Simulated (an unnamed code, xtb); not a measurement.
## Two isomers of C5H8

Structure I: `C1=CCCC1`, a singlet. Structure II: `C=C/C=C/C`, a singlet. Both are isolated molecules in the gas phase, relaxed with PBE0-D3(BJ)/def2-SVP; the shapes shown needn't be the lowest conformers.

I (Å):

```yaml
atoms:
  - { symbol: C, position_ang: [-1.9344, -0.8829, 0.3714] }
  - { symbol: C, position_ang: [-1.2146, -1.6499, 1.1962] }
  - { symbol: C, position_ang: [0.2384, -1.6737, 0.8078] }
  - { symbol: C, position_ang: [0.2248, -1.0784, -0.6117] }
  - { symbol: C, position_ang: [-1.0808, -0.2680, -0.7038] }
  - { symbol: H, position_ang: [-3.0028, -0.6780, 0.4791] }
  - { symbol: H, position_ang: [-1.6083, -2.1637, 2.0771] }
  - { symbol: H, position_ang: [0.8297, -1.0557, 1.5103] }
  - { symbol: H, position_ang: [0.6822, -2.6822, 0.8426] }
  - { symbol: H, position_ang: [0.1881, -1.9004, -1.3441] }
  - { symbol: H, position_ang: [1.1209, -0.4830, -0.8400] }
  - { symbol: H, position_ang: [-0.9173, 0.8058, -0.4916] }
  - { symbol: H, position_ang: [-1.5409, -0.3135, -1.7045] }
```

II (Å):

```xyz
13

C    -2.6149   -1.5988    1.8080
C    -1.6411   -1.8949    0.9354
C    -0.7940   -0.9145    0.2795
C     0.1801   -1.2224   -0.5930
C     1.0644   -0.2411   -1.2807
H    -2.8337   -0.5626    2.0845
H    -3.2232   -2.3779    2.2728
H    -1.4514   -2.9456    0.6831
H    -0.9769    0.1396    0.5257
H     0.3475   -2.2825   -0.8260
H     2.1263   -0.4280   -1.0463
H     0.8277    0.7934   -0.9916
H     0.9719   -0.3204   -2.3773
```

Energies in hartree; the thermal terms are from PBE0-D3(BJ)/def2-SVP harmonic frequencies (ideal gas, rigid rotor, one conformer each, 200 K, 1 atm) and include the zero-point energy:

|  | I | II |
| --- | --- | --- |
| E, CCSD(T)/def2-SVP | −194.603454 | −194.583644 |
| E, MP2/def2-SVP | −194.522382 | −194.498684 |
| E, MP2/def2-TZVPP | −194.879734 | −194.857202 |
| zero-point energy | 0.117058 | 0.113460 |
| H(200 K) − E | 0.120149 | 0.117348 |
| G(200 K) − E | 0.100102 | 0.095849 |

Problem. Correct the CCSD(T) difference for the basis set by the MP2 change, then work out ΔE, ΔE₀, ΔH and ΔG for I → II in kcal/mol (1 Eh = 627.51 kcal/mol) and the equilibrium ratio [II]/[I].

Solution. 1. Differences II − I: CCSD(T) +0.019810, MP2 in the small set +0.023698, MP2 in the large set +0.022532 Eh.
2. ΔE = +0.019810 + (+0.022532 − (+0.023698)) = +0.018644 Eh = +11.70 kcal/mol.
3. ΔE₀ = ΔE + ΔZPE = +0.018644 + (−0.003598) Eh = +9.44 kcal/mol.
4. ΔH = ΔE + (−0.002801) Eh = +9.94 kcal/mol.
5. ΔG = ΔE + (−0.004253) Eh = +9.03 kcal/mol, so ΔS = (ΔH − ΔG)/T = +19.1 J/(mol K).
6. kT = 0.6334 mEh, so K = [II]/[I] = exp(−ΔG/kT) = exp(−22.72) ≈ 1.4 × 10^−10.

Structure I is favoured at this temperature. An error of 1 kcal/mol in ΔG would change K by a factor of 12. Mirror images and further conformers aren't counted.

As drawn, II has 1 C=C in place of 2 C–C. Structure I has a 5-membered ring, II no ring.

Other levels gave ΔE = +22.9 (GFN2-xTB); +42.4 (HF/STO-3G, GFN2-xTB geometries); +12.5 (r2SCAN-D4/def2-SVP, GFN2-xTB geometries); +15.7 (PBE0-D3(BJ)/def2-SVP); +10.1 (HF/def2-SVP); +14.9 (MP2/def2-SVP); +12.4 (CCSD(T)/def2-SVP) kcal/mol. The correlated steps freeze 5 core orbitals. Programs: unnamed code, xtb 6.7.1.

Wall-clock times with 13 atoms in the input: unnamed code (12 runs), 0.12 s to 2.1 min each. They ran on 2 threads of Arm Neoverse V2. Each time covers all that its run computed. The hosts were shared, so the times are rough. The unnamed code was a development build.
